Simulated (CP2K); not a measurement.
# CHClF2 (difluorochloromethane) at AM1

Aim: the vertical singlet–triplet gap of CHClF2 (difluorochloromethane) at AM1, from 2 runs. 

The results are computed with CP2K 2026.2.

8 further runs of the same task are left out: 6 that didn't finish, 2 set aside as unsound or not needed.

**1. The molecule**

The species is CHClF2 (5 atoms), meant as a singlet with charge 0. SMILES: `FC(F)Cl`. Geometry: relaxed at PBE0-D4/def2-TZVP.

Bond lengths: F1–C2 1.334 Å, C2–F3 1.334 Å, C2–Cl4 1.763 Å, C2–H5 1.090 Å. Angles: F1–C2–F3 108.3°, F1–C2–Cl4 109.7°, F3–C2–Cl4 109.7°, F1–C2–H5 110.0°, F3–C2–H5 110.0°, Cl4–C2–H5 109.0°.

**2. The energy at AM1**

run.inp reads:

```
&GLOBAL
 PROJECT run
 RUN_TYPE ENERGY
 PRINT_LEVEL MEDIUM
&END GLOBAL

&FORCE_EVAL
 METHOD QS
 &DFT
  CHARGE 0
  MULTIPLICITY 1
  &QS
   METHOD AM1
   EPS_DEFAULT 1.0E-10
   &SE
    &COULOMB
     CUTOFF [angstrom] 50
     RC_RANGE [angstrom] 0
    &END COULOMB
    &EXCHANGE
     CUTOFF [angstrom] 50
     RC_RANGE [angstrom] 0
    &END EXCHANGE
   &END SE
  &END QS
  &POISSON
   PERIODIC NONE
   POISSON_SOLVER ANALYTIC
  &END POISSON
  &SCF
   SCF_GUESS ATOMIC
   EPS_SCF 1.0E-07
   MAX_SCF 150
   ADDED_MOS 4
   &DIAGONALIZATION
    ALGORITHM STANDARD
   &END DIAGONALIZATION
   &MIXING
    METHOD DIRECT_P_MIXING
    ALPHA 0.4
   &END MIXING
  &END SCF
  &PRINT
   &MOMENTS
    PERIODIC F
    REFERENCE COM
    MAX_MOMENT 1
   &END MOMENTS
   &MO ON
    ENERGIES T
    OCCUPATION_NUMBERS T
    NDIGITS 6
    &EACH
     QS_SCF 0
    &END EACH
    ADD_LAST NUMERIC
   &END MO
   &HIRSHFELD OFF
   &END HIRSHFELD
  &END PRINT
 &END DFT
 &SUBSYS
  &CELL
   ABC [angstrom] 14.4 13.8 14
   PERIODIC NONE
  &END CELL
  &COORD
   F      0.038900    -0.568100     1.222300
   C      0.109400     0.023600     0.028300
   F      0.844200    -0.745900    -0.776900
   Cl    -1.511000     0.208900    -0.640800
   H      0.568600     1.007800     0.125800
  &END COORD
  &TOPOLOGY
   &CENTER_COORDINATES
   &END CENTER_COORDINATES
  &END TOPOLOGY
 &END SUBSYS
&END FORCE_EVAL
```

The run is started by

```
OMP_NUM_THREADS=1 cp2k.psmp -i run.inp > run.out 2>&1
```

Log:

```text
CP2K| version string:                                       CP2K version 2026.2
[...]
 GLOBAL| Method name                                                        CP2K
[...]
 GLOBAL| Run type                                                         ENERGY
[...]
                             - Atoms:                                          5
[...]
                             - Spherical basis functions:                     17
[...]
 Number of electrons:                                                         26
[...]
     1 P_Mix/Diag. 0.40E+00    0.0     0.72810976       -50.7015150593 -5.07E+01
[...]
    22 DIIS/Diag.  0.33E-07    0.0     0.00000009       -54.6202015642  2.13E-14
  *** SCF run converged in    22 steps ***
  Core-core repulsion energy [eV]:                           1698.66876473313710
  Core Hamiltonian energy [eV]:                             -2467.75947879112846
  Two-electron integral energy [eV]:                        -1434.40111405354764
  Electronic energy [eV]:                                   -3184.96003581790228
  Total energy [eV]:                                        -1486.29127108476519
  Atomic reference energy [eV]:                              1481.55708657707169
  Heat of formation [kcal/mol]:                              -109.17289693444884
[...]
 SE_DIPOLE| Moment [Debye]         -0.76060911      -1.37317009      -0.18379011
 SE_DIPOLE| Derivative [a.u.]       0.00000000       0.00000000       0.00000000
 ENERGY| Total FORCE_EVAL ( QS ) energy [hartree]            -54.620201564157455
[...]
```

It took 0.28 s on 1 thread of Arm Neoverse V1, shared host.

**3. The triplet**

gas.inp reads:

```
&GLOBAL
  PROJECT gas
  RUN_TYPE ENERGY
  PRINT_LEVEL MEDIUM
&END GLOBAL

&FORCE_EVAL
  METHOD Quickstep
  &DFT
    MULTIPLICITY 3
    SPIN_POLARIZED T
    &QS
      METHOD AM1
      EPS_DEFAULT 1.0E-10
      &SE
        &COULOMB
          CUTOFF [angstrom] 50
          RC_RANGE [angstrom] 0
        &END COULOMB
        &EXCHANGE
          CUTOFF [angstrom] 50
          RC_RANGE [angstrom] 0
        &END EXCHANGE
      &END SE
    &END QS
    &POISSON
      PERIODIC NONE
      POISSON_SOLVER ANALYTIC
    &END POISSON
    &SCF
      SCF_GUESS ATOMIC
      EPS_SCF 1.0E-07
      MAX_SCF 40
      &OT
        MINIMIZER CG
        PRECONDITIONER FULL_SINGLE_INVERSE
      &END OT
      &OUTER_SCF
        EPS_SCF 1.0E-07
        MAX_SCF 10
      &END OUTER_SCF
    &END SCF
    &PRINT
      &MOMENTS
        PERIODIC F
        REFERENCE COM
        MAX_MOMENT 1
      &END MOMENTS
      &MO_CUBES
        NLUMO 3
        NHOMO -1
        WRITE_CUBE F
      &END MO_CUBES
      &HIRSHFELD OFF
      &END HIRSHFELD
    &END PRINT
  &END DFT
  &SUBSYS
    &CELL
      ABC 14.4 13.8 14
      PERIODIC NONE
    &END CELL
    &COORD
      F      0.038900    -0.568100     1.222300
      C      0.109400     0.023600     0.028300
      F      0.844200    -0.745900    -0.776900
      Cl    -1.511000     0.208900    -0.640800
      H      0.568600     1.007800     0.125800
    &END COORD
    &TOPOLOGY
      &CENTER_COORDINATES
      &END CENTER_COORDINATES
    &END TOPOLOGY
  &END SUBSYS
&END FORCE_EVAL
```

The run is started by

```
OMP_NUM_THREADS=1 cp2k.psmp gas.inp > gas.out
```

Log:

```text
CP2K| version string:                                       CP2K version 2026.2
[...]
 GLOBAL| Method name                                                        CP2K
[...]
 GLOBAL| Run type                                                         ENERGY
[...]
                             - Atoms:                                          5
[...]
                             - Spherical basis functions:                     17
[...]
 Number of electrons:                                                         14
[...]
     1 OT CG       0.80E-01    0.0     0.21451430       -51.2944837587 -5.13E+01
[...]
    20 OT CG       0.31E+00    0.0     0.00000010       -54.4799594737 -1.98E-12
  *** SCF run converged in    20 steps ***
  Core-core repulsion energy [eV]:                           1698.66876473313710
  Core Hamiltonian energy [eV]:                             -2451.90327881841858
  Two-electron integral energy [eV]:                        -1458.48115128430072
  Electronic energy [eV]:                                   -3181.14385446056895
  Total energy [eV]:                                        -1482.47508972743162
  Atomic reference energy [eV]:                              1481.55708657707169
  Heat of formation [kcal/mol]:                               -21.16965723598041
[...]
 SE_DIPOLE| Moment [Debye]          1.59248610      -1.84460879       0.80581255
 SE_DIPOLE| Derivative [a.u.]       0.00000000       0.00000000       0.00000000
 *** WARNING in qs_scf_post_se.F:140 :: Printing of MO cube files not ***
 *** implemented for Semi-Empirical method.                           ***
 ENERGY| Total FORCE_EVAL ( QS ) energy [hartree]            -54.479959473661424
[...]
```

Wall time 2.1 s (1 thread of Arm Neoverse V1, shared host).

**4. Outcome**

At AM1:

```
                                        quantity            value
                           singlet: total energy     -54.62020 Eh
                          singlet: dipole moment           1.58 D
                            singlet: HOMO energy        -12.31 eV
                            singlet: LUMO energy          0.11 eV
                          singlet: HOMO–LUMO gap         12.43 eV
                      singlet: heat of formation  -109.2 kcal/mol
                           triplet: total energy     -54.47996 Eh
                          triplet: dipole moment           2.57 D
                      triplet: heat of formation   -21.2 kcal/mol
vertical energy of the triplet above the singlet         3.816 eV
```

In words: At this shape the triplet lies 3.82 eV (88 kcal/mol) above the singlet.
